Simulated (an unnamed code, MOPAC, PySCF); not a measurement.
Complex: H2O (SMILES O) (first 3 atoms) with ClF (SMILES FCl); geometry from B3LYP-D3(BJ)/def2-TZVP, rigid monomers moved along the line of their centres of mass till O1···Cl5 is 2.82 Å.
(charge 0, multiplicity 1):
```xyz
5

O     -0.32912     0.46415     0.02711
H     -0.71489    -0.33334    -0.35451
H      0.54676     0.55023    -0.36768
F      0.44759    -0.58169     4.31980
Cl     0.14423    -0.17181     2.72950
```

Interaction energies are E(AB) − E(A) − E(B) at the monomers' geometry in the complex; basis-set methods are counterpoise corrected. Rows marked so take none.

Correlated levels freeze the cores. CBS: X⁻³ extrapolation of the correlation energy, Hartree–Fock from the larger set. Rows in 3-21G, 6-311+G**, 6-31G* carry no dispersion term and start afresh at each structure (6-31G* with six Cartesian d functions). The state that AM1, PM3, PM6 reach isn't checked.

Run with the unnamed code (Gaussian basis) for Hartree–Fock, density functionals and correlated methods; MOPAC for AM1, PM3, PM6 (differences of heats of formation); PySCF for 3-21G rows, 6-311+G** rows, 6-31G* rows, the dispersion terms. Each number belongs to the level named beside it.

Other levels give for the interaction energy: PBE/def2-TZVPPD -5.79; B3LYP/def2-TZVPPD -4.60; B3LYP-D3(BJ)/def2-TZVPPD -5.48; wB97M-V/def2-TZVPPD -5.00; MP2/CBS(aug-cc-pV(T+d)Z, aug-cc-pV(Q+d)Z) + ΔCCSD(T)/aug-cc-pV(T+d)Z -4.71 kcal/mol.

Common cheap choices:

```csv
level,interaction energy (kcal/mol),"less -4.71 (MP2/CBS(aug-cc-pV(T+d)Z, aug-cc-pV(Q+d)Z) + ΔCCSD(T)/aug-cc-pV(T+d)Z)"
AM1,-0.10,4.61
PM3,-1.08,3.63
PM6,-2.88,1.83
HF/3-21G (no counterpoise),-6.79,-2.08
HF/6-31G*,-4.09,0.62
HF/6-31G* (no counterpoise),-5.03,-0.32
B3LYP/6-311+G** (no counterpoise),-5.54,-0.83
M06-2X/6-31G* (no counterpoise),-7.24,-2.53
```

The unnamed code is a program for electronic structure.
